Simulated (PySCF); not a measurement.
Isomers of C5H7N and their computed core-level spectra.

Theory: delta-SCF UKS SCAN, pcX-2 on the ionised atom, pcseg-1 elsewhere, spin-free X2C in PySCF 2.14.0. Geometries: PBE0-D3(BJ)/def2-SVP; isolated species, one conformer each.

Line lists (1s up to Mg, 2p3/2 beyond; areas count atoms within a level, one atom standing for each set equivalent by bonding):
1. C 1s: 290.71 (area 1), 290.95 (area 2), 291.02 (area 1), 291.48 (area 1) eV; N 1s: 405.03 eV
2. C 1s: 291.10 (area 2), 291.35 (area 1), 292.23 (area 1), 292.39 (area 1) eV; N 1s: 404.99 eV
3. C 1s: 290.22 (area 1), 290.53 (area 1), 290.71 (area 1), 291.24 (area 1), 291.44 (area 1) eV; N 1s: 404.95 eV
4. C 1s: 290.92 (area 1), 290.95 (area 1), 291.23 (area 2), 291.88 (area 1) eV; N 1s: 403.92 eV
5. C 1s: 290.46 (area 1), 291.17 (area 1), 291.29 (area 1), 292.31 (area 1), 292.42 (area 1) eV; N 1s: 405.05 eV

Structures:
A. `N#CCC1CC1`
B. `C=N[C@H]1CC1=C`
C. `C=C(C)CC#N`
D. `[H]/N=C/[C@]12C[C@H]1C2`
E. `C1[C@H]2C[C@@]12N=C`

**Question.** Match each list to its structure.

**Answer.** 
- 1 = E: another candidate has the same counts of sites, so positions decide. C 1s: 290.71 sp3 carbon at a ring junction, 290.95 three-membered-ring carbon (×2), 291.02 imine carbon, 291.48 sp3 carbon bound to nitrogen; N 1s: 405.03 imine nitrogen.
- 2 = A: another candidate has the same counts of sites, so positions decide. C 1s: 291.10 three-membered-ring carbon (×2), 291.35 three-membered-ring carbon, 292.23 nitrile carbon, 292.39 sp3 carbon next to a nitrile; N 1s: 404.99 nitrile nitrogen.
- 3 = B: another candidate has the same counts of sites, so positions decide. C 1s: 290.22 terminal =CH2 carbon, 290.53 fully substituted alkene carbon, 290.71 allylic carbon, 291.24 imine carbon, 291.44 sp3 carbon bound to nitrogen; N 1s: 404.95 imine nitrogen.
- 4 = D: another candidate has the same counts of sites, so positions decide. C 1s: 290.92 sp3 carbon at a ring junction, 290.95 sp3 carbon at a ring junction, 291.23 three-membered-ring carbon (×2), 291.88 imine carbon; N 1s: 403.92 imine nitrogen.
- 5 = C: another candidate has the same counts of sites, so positions decide. C 1s: 290.46 terminal =CH2 carbon, 291.17 allylic carbon, 291.29 fully substituted alkene carbon, 292.31 nitrile carbon, 292.42 sp3 carbon next to a nitrile; N 1s: 405.05 nitrile nitrogen.

2 of these hole states are spin-contaminated (⟨S²⟩ up to 0.87, against 0.75; counted from 0.85) and less certain.

Timing: 5 timed runs behind this (inputs of 13 atoms) took 23 to 52 s of wall time each (median 36 s), on one thread of various Arm Neoverse and Intel Xeon processors (where recorded). Some hosts were shared, so the times are rough.
